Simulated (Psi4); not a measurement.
**AlH3S (SMILES [AlH2][SH]) at TPSSh/def2-TZVP**

Aim: the energy change on altering one bond length of AlH3S at TPSSh/def2-TZVP, from 2 runs. Input form: a Python script.

Program for the calculation: Psi4 1.11.

3 further runs of the same task are left out: 1 that didn't finish, 2 set aside as unsound or not needed. Runs told in other sessions of the task aren't counted.

### Step 1. The structure to begin with

AlH3S: 5 atoms, total charge 0, spin state singlet. SMILES: `[AlH2][SH]`. The coordinates come from a PBE0-D4/def2-TZVP relaxation.

Bond lengths: Al1–S2 2.181 Å, Al1–H3 1.579 Å, Al1–H4 1.581 Å, S2–H5 1.344 Å. Angles: Al1–S2–H5 93.7°, S2–Al1–H3 116.5°, S2–Al1–H4 118.9°, H3–Al1–H4 124.6°.

### Step 2. A single-point energy at TPSSh/def2-TZVP

File run.py:

```python
import psi4

psi4.set_memory(1600000000)
psi4.set_num_threads(1)
psi4.set_output_file('run.log', False)

mol = psi4.geometry("""
0 1
Al
S 1 2.181183
H 1 1.578613 2 116.54448
H 1 1.58061 3 124.59871 2 179.99456
H 2 1.344008 1 93.71841 3 179.9973
units angstrom
symmetry c1
""")

options = {'reference': 'rks', 'puream': True, 'e_convergence': 1e-09, 'd_convergence': 1e-08, 'scf_type': 'pk', 'dft_radial_points': 99, 'dft_spherical_points': 590}
psi4.set_options(options)

e_tot = psi4.energy('tpssh/def2-TZVP')
print('E =', round(e_tot, 9))
for k, v in sorted(psi4.core.scalar_variables().items()):
    print(f'{k:45s} {v:18.10f}')
```

The run is started by

```sh
$ python run.py
```

run.log, shortened:

```text
[...]
  Running in c1 symmetry.
[...]
  Nuclear repulsion =   73.814897903616156
[...]
  Multiplicity = 1
[...]
  Nalpha       = 16
  Nbeta        = 16
[...]
    Number of basis functions: 92
[...]
   @RKS iter   1:  -642.42271539469391   -3.26403e-01   5.41161e-03 ADIIS/DIIS
[...]
   @RKS iter  10:  -642.50792519788149   -7.95808e-12   5.13886e-09 DIIS
[...]
    Orbital Energies [Eh]
    ---------------------
    Doubly Occupied:
       1A    -88.709650     2A    -55.915198     3A     -7.858243
       4A     -5.807871     5A     -5.803319     6A     -5.801610
       7A     -4.090453     8A     -2.638869     9A     -2.631617
      10A     -2.629079    11A     -0.703136    12A     -0.419330
      13A     -0.383168    14A     -0.305072    15A     -0.295661
      16A     -0.265630
[...]
  @RKS Final Energy:  -642.50792519788149
   => Energetics <=
    Nuclear Repulsion Energy =             73.8148979036161563
    One-Electron Energy =               -1036.1453640082695529
    Two-Electron Energy =                 360.9115172080000207
    DFT Exchange-Correlation Energy =     -41.0889763012281080
    Empirical Dispersion Energy =           0.0000000000000000
    VV10 Nonlocal Energy =                  0.0000000000000000
    Total Energy =                       -642.5079251978813772
[...]
 Multipole Moments:
 ------------------------------------------------------------------------------------
     Multipole            Electronic (a.u.)      Nuclear  (a.u.)        Total (a.u.)
 ------------------------------------------------------------------------------------
 L = 1.  Multiply by 2.5417464519 to convert [e a0] to [Debye]
 Dipole X            :          0.0002208           -0.0001693            0.0000515
 Dipole Y            :          0.8850391           -1.1903724           -0.3053333
 Dipole Z            :          1.1516819           -1.3679883           -0.2163064
 Magnitude           :                                                    0.3741883
[...]
```

Standard output:

```text
E = -642.507925198
CURRENT ENERGY                                   -642.5079251979
CURRENT REFERENCE ENERGY                         -642.5079251979
DD SOLVATION ENERGY                                 0.0000000000
DFT FUNCTIONAL TOTAL ENERGY                      -642.5079251979
DFT TOTAL ENERGY                                 -642.5079251979
DFT VV10 ENERGY                                     0.0000000000
DFT XC ENERGY                                     -41.0889763012
GRID ELECTRONS ALPHA                               15.9999999369
GRID ELECTRONS BETA                                15.9999999369
GRID ELECTRONS TOTAL                               31.9999998737
NUCLEAR REPULSION ENERGY                           73.8148979036
ONE-ELECTRON ENERGY                             -1036.1453640083
PCM POLARIZATION ENERGY                             0.0000000000
PE ENERGY                                           0.0000000000
SCF ITERATION ENERGY                             -642.5079251979
SCF ITERATIONS                                     10.0000000000
SCF TOTAL ENERGY                                 -642.5079251979
TWO-ELECTRON ENERGY                               360.9115172080
XC GRID RADIAL POINTS                              99.0000000000
XC GRID SPHERICAL POINTS                          590.0000000000
XC GRID TOTAL POINTS                           279100.0000000000
```

Wall time 29 s (1 thread of AMD EPYC 7R32 (Zen 2), shared host); peak memory 0.87 GiB.

### Step 3. The distorted shape: energy and gradient at TPSSh/def2-TZVP

File job.py:

```python
import psi4

psi4.set_memory('1600 MB')
psi4.set_num_threads(1)
psi4.set_output_file('run.log', False)

geom = psi4.geometry("""
0 1
Al     1.93239425     1.20727421    -1.55154830
S      5.23034428     0.68022960     0.86408861
H     -3.74487026    -1.22851095     0.66348284
H      2.26309632     2.64384401    -4.14935480
H      6.79995080     1.87245781    -0.73764325
units bohr
symmetry c1
no_reorient
no_com
""")

psi4.set_options({
    'basis': 'def2-TZVP',
    'puream': True,
    'e_convergence': 1e-09,
    'd_convergence': 1e-08,
    'scf_type': 'pk',
    'dft_radial_points': 99,
    'dft_spherical_points': 590,
})

result, w = psi4.gradient('TPSSH', molecule=geom, return_wfn=True)
psi4.oeprop(w, 'MULLIKEN_CHARGES', 'MAYER_INDICES', 'DIPOLE', title='TPSSH')
print('gradient / Eh bohr^-1')
print(result.np.round(6))
print(f'energy = {w.energy():.10f} Eh')
for k, v in sorted(psi4.core.scalar_variables().items()):
    print(f'{k:45s} {v:18.10f}')
```

The run is started by

```sh
$ python job.py
```

run.log, shortened:

```text
[...]
  Running in c1 symmetry.
[...]
  Nuclear repulsion =   70.433047557429987
[...]
  Multiplicity = 1
[...]
  Nalpha       = 16
  Nbeta        = 16
[...]
    Number of basis functions: 92
[...]
   @RKS iter   1:  -642.26781026153481   -2.93831e-01   5.35500e-03 ADIIS/DIIS
[...]
   @RKS iter  13:  -642.35739295278768   -1.01068e-10   4.87936e-09 DIIS
[...]
  @RKS Final Energy:  -642.35739295278768
   => Energetics <=
    Nuclear Repulsion Energy =             70.4330475574299868
    One-Electron Energy =               -1028.2579600142187246
    Two-Electron Energy =                 356.4008356677150573
    DFT Exchange-Correlation Energy =     -40.9333161637139611
    Empirical Dispersion Energy =           0.0000000000000000
    VV10 Nonlocal Energy =                  0.0000000000000000
    Total Energy =                       -642.3573929527876771
[...]
  -Total Gradient:
     Atom            X                  Y                   Z
    ------   -----------------  -----------------  -----------------
       1        0.016702497764     0.007661314689    -0.007457177162
       2        0.002066050184     0.002807310421    -0.004469888981
       3       -0.023155121968    -0.010006842719     0.009171522621
       4        0.003746735230     0.000595960259     0.000465038623
       5        0.000639276628    -0.001057233129     0.002289283387
[...]
 Multipole Moments:
 ------------------------------------------------------------------------------------
     Multipole            Electronic (a.u.)      Nuclear  (a.u.)        Total (a.u.)
 ------------------------------------------------------------------------------------
 L = 1.  Multiply by 2.5417464519 to convert [e a0] to [Debye]
 Dipole X            :       -112.9108669          114.1248106            1.2139437
 Dipole Y            :        -29.2357996           29.8660292            0.6302296
 Dipole Z            :          9.8860715          -10.5682254           -0.6821539
 Magnitude           :                                                    1.5284576
[...]
```

On the terminal:

```text
gradient / Eh bohr^-1
[[ 0.016702  0.007661 -0.007457]
 [ 0.002066  0.002807 -0.00447 ]
 [-0.023155 -0.010007  0.009172]
 [ 0.003747  0.000596  0.000465]
 [ 0.000639 -0.001057  0.002289]]
energy = -642.3573929528 Eh
CURRENT ENERGY                                   -642.3573929528
CURRENT REFERENCE ENERGY                         -642.3573929528
DD SOLVATION ENERGY                                 0.0000000000
DFT FUNCTIONAL TOTAL ENERGY                      -642.3573929528
DFT TOTAL ENERGY                                 -642.3573929528
DFT VV10 ENERGY                                     0.0000000000
DFT XC ENERGY                                     -40.9333161637
GRID ELECTRONS ALPHA                               16.0000003102
GRID ELECTRONS BETA                                16.0000003102
GRID ELECTRONS TOTAL                               32.0000006203
NUCLEAR REPULSION ENERGY                           70.4330475574
ONE-ELECTRON ENERGY                             -1028.2579600142
PCM POLARIZATION ENERGY                             0.0000000000
PE ENERGY                                           0.0000000000
SCF ITERATION ENERGY                             -642.3573929528
SCF ITERATIONS                                     13.0000000000
SCF TOTAL ENERGY                                 -642.3573929528
TWO-ELECTRON ENERGY                               356.4008356677
XC GRID RADIAL POINTS                              99.0000000000
XC GRID SPHERICAL POINTS                          590.0000000000
XC GRID TOTAL POINTS                           280411.0000000000
```

It took 41 s on 1 thread of AMD EPYC 7R32 (Zen 2), shared host; peak memory 0.83 GiB.

### Step 4. Outcome

Level: TPSSh/def2-TZVP.

```
                                                          quantity          value
                                         first shape: total energy  -642.50793 Eh
                                        first shape: dipole moment         0.95 D
                                          first shape: HOMO energy       -7.23 eV
                                          first shape: LUMO energy       -1.70 eV
                                        first shape: HOMO–LUMO gap        5.53 eV
                                     distorted shape: total energy  -642.35739 Eh
                                    distorted shape: dipole moment         3.88 D
                                      distorted shape: HOMO energy       -5.82 eV
                                      distorted shape: LUMO energy       -3.90 eV
                                    distorted shape: HOMO–LUMO gap        1.92 eV
                         distorted shape: largest force on an atom     1.380 eV/Å
energy change with the Al1–H3 bond stretched from 1.579 to 3.473 Å       4.096 eV
```

One bond (distorted shape) is far stretched, which a spin-restricted single reference describes badly; a broken-symmetry solution may lie lower. With the Al1–H3 bond stretched from 1.579 to 3.473 Å the energy rises by 4.10 eV (94 kcal/mol). The first shape isn't relaxed at this level, so the change isn't measured from a minimum. A restricted reference can't describe the breaking bond well at this length. Mulliken charges (distorted shape) run from -0.28 on S2 to +0.34 on Al1.
